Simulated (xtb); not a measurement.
xtb input (GFN2-xTB):

```bash
xtb mol.xyz --gfn 2 --sp --chrg 0 --uhf 1
```
mol.xyz:
```
6

C      0.00176673     0.00714570     0.88419070
C      0.04670761    -0.65758549    -0.40958024
C      0.05610059     0.65012942    -0.42016747
H     -0.79093572     0.01888418     1.63082063
H      0.07046944    -1.57805318    -0.96603229
H      0.09301667     1.56103119    -0.99144626
```

End of the output:

```
         :::::::::::::::::::::::::::::::::::::::::::::::::::::
         ::                     SUMMARY                     ::
         :::::::::::::::::::::::::::::::::::::::::::::::::::::
         :: total energy              -7.749506206729 Eh    ::
         :: gradient norm              0.046688449163 Eh/a0 ::
         :: HOMO-LUMO gap              1.526171611818 eV    ::
         ::.................................................::
         :: SCC energy                -7.904395546795 Eh    ::
         :: -> isotropic ES            0.001860139137 Eh    ::
         :: -> anisotropic ES          0.000904324482 Eh    ::
         :: -> anisotropic XC          0.009355249541 Eh    ::
         :: -> dispersion             -0.001968993821 Eh    ::
         :: repulsion energy           0.154889340066 Eh    ::
         :: add. restraining           0.000000000000 Eh    ::
         :: total charge              -0.000000000000 e     ::
         :::::::::::::::::::::::::::::::::::::::::::::::::::::

           -------------------------------------------------
          |                Property Printout                |
           -------------------------------------------------

    * Orbital Energies and Occupations

         #    Occupation            Energy/Eh            Energy/eV
      -------------------------------------------------------------
         1        2.0000           -0.6508524             -17.7106
         2        2.0000           -0.5586041             -15.2004
         3        2.0000           -0.5530555             -15.0494
         4        2.0000           -0.5025700             -13.6756
         5        2.0000           -0.4712135             -12.8224
         6        2.0000           -0.4378535             -11.9146
         7        2.0000           -0.4164247             -11.3315
         8        1.0000           -0.2799668              -7.6183 (HOMO)
         9                         -0.2238810              -6.0921 (LUMO)
        10                         -0.0125000              -0.3401
        11                          0.0960323               2.6132
        12                          0.1103021               3.0015
        13                          0.2420737               6.5872
        14                          0.4432285              12.0609
        15                          0.8347732              22.7153
      -------------------------------------------------------------
Note: The following floating-point exceptions are signalling: IEEE_DENORMAL
normal termination of xtb
                  HL-Gap            0.0560858 Eh            1.5262 eV
             Fermi-level           -0.3000598 Eh           -8.1650 eV

     #   Z          covCN         q      C6AA      α(0)
     1   6 C        2.883    -0.112    30.821     9.101
     2   6 C        2.886    -0.008    28.216     8.709
     3   6 C        2.886    -0.008    28.216     8.709
     4   1 H        0.925     0.028     2.622     2.532
     5   1 H        0.926     0.050     2.320     2.382
     6   1 H        0.926     0.050     2.320     2.382

 Mol. C6AA /au·bohr⁶  :        434.139962
 Mol. C8AA /au·bohr⁸  :      10648.692183
 Mol. α(0) /au        :         33.814306

Wiberg/Mayer (AO) data.
largest (>0.10) Wiberg bond orders for each atom

 ---------------------------------------------------------------------------
     #   Z sym  total        # sym  WBO       # sym  WBO       # sym  WBO
 ---------------------------------------------------------------------------
     1   6 C    3.259 --     3 C    1.123     2 C    1.123     4 H    0.973
     2   6 C    3.913 --     3 C    1.804     1 C    1.123     5 H    0.963
     3   6 C    3.913 --     2 C    1.804     1 C    1.123     6 H    0.963
     4   1 H    0.997 --     1 C    0.973
     5   1 H    0.998 --     2 C    0.963
     6   1 H    0.998 --     3 C    0.963
 ---------------------------------------------------------------------------

Topologies differ in total number of bonds
Writing topology from bond orders to xtbtopo.mol

molecular dipole:
                 x           y           z       tot (Debye)
 q only:       -0.028      -0.002      -0.274
   full:       -0.226      -0.003      -0.522       1.446
molecular quadrupole (traceless):
                xx          xy          yy          xz          yz          zz
 q only:       -0.505       0.007       0.682      -0.232      -0.005      -0.177
  q+dip:       -1.742       0.018       2.288      -1.326      -0.013      -0.546
   full:       -0.314       0.003       1.207      -0.989      -0.010      -0.893

           -------------------------------------------------
          | TOTAL ENERGY               -7.749506206729 Eh   |
          | GRADIENT NORM               0.046688449163 Eh/α |
          | HOMO-LUMO GAP               1.526171611818 eV   |
           -------------------------------------------------

------------------------------------------------------------------------
------------------------------------------------------------------------
 total:
 SCF:
```
